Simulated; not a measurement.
We consider rutile TiO₂, described by BLYP (plane waves, PAW).

Numerical settings: plane-wave cutoff 520 eV, 8×8×12 k mesh (along the axes of the cell as run), Fermi–Dirac smearing 0.01 eV, no spin polarisation, scalar-relativistic PAW data made under PBE.

Response to compression and expansion:

Shape and atoms are relaxed at each volume within rutile's symmetry (P4₂/mnm), so polar distortions are left out.

```tsv
V (Å³/atom)	P (GPa)	direct gap at Γ (eV)	c (Å)	a (Å)
10.483	8.66	1.838	2.963	4.607
10.702	4.06	1.822	2.975	4.646
10.920	0.01	1.815	2.985	4.685
11.139	-3.53	1.816	2.994	4.725
11.357	-6.59	1.827	3.002	4.765
```

The gap at Γ does not follow one straight line over these volumes.
